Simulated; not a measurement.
The same path of AlClFH (4 atoms, charge 0, multiplicity 1) was run twice with different band settings. Lost on the way: Al1–H2, Al1–Cl3. Made: H2–Cl3.

All numbers below come from an electronic-structure code, RKS PBE0-D4/6-31G*.

Relaxed end points:

```xyz
4
Properties=species:S:1:pos:R:3
Al 0.354 0.000 0.337
H 0.072 0.000 1.882
Cl 2.302 0.000 -0.422
F -0.894 0.000 -0.737
```

```xyz
4
Properties=species:S:1:pos:R:3
Al -1.617 0.000 -0.288
H 2.210 0.000 1.981
Cl 1.663 0.000 0.818
F -0.422 0.000 -1.453
```

Common settings: spring 5.0 eV/Å²; optimiser quadratic models (default); start path through a guess of the saddle point; force threshold 0.05 eV/Å; iteration limit 60; end points relaxed.

| run | movable images | climbing image |
| --- | --- | --- |
| 1 | 7 | yes |
| 2 | 3 | no |

Problem. What does each run give, and how far can it be trusted?

Solution. Run 1: converged after 39 iterations, highest image 3.063 eV above the first end. Neighbouring images differ by up to 2.1 eV, so the band resolves the path poorly. A vibrational analysis at the climbing image gives one clearly imaginary mode, 1065i cm⁻¹: a first-order saddle point.
Run 2: converged after 18 iterations, highest image 2.399 eV above the first end. Neighbouring images differ by up to 2.2 eV, so the band resolves the path poorly. No image climbed, so the highest image needn't sit at the top of the path. So few images can step over the top or miss a turn of the path.
The orbitals stay closed-shell, which can raise the energy where a bond breaks towards radicals; this wasn't checked here.

Wall-clock times: PBE0-D4/6-31G* vibrational analysis, 15 s; PBE0-D4/6-31G* relaxation (2 runs, 4 atoms), 11 to 44 s each; PBE0-D4/6-31G* path search (2 runs, 4 atoms), 72 s to 5.4 min each. They ran on one thread of Arm Neoverse V2. Launch command: `dft run input.yaml --threads 1 --pin off --max-ram 2048MiB --backend cpu --events-out ev --progress --plain --runs-dir out`. This isn't a like-for-like benchmark. The hosts were shared, and the program was a development build.
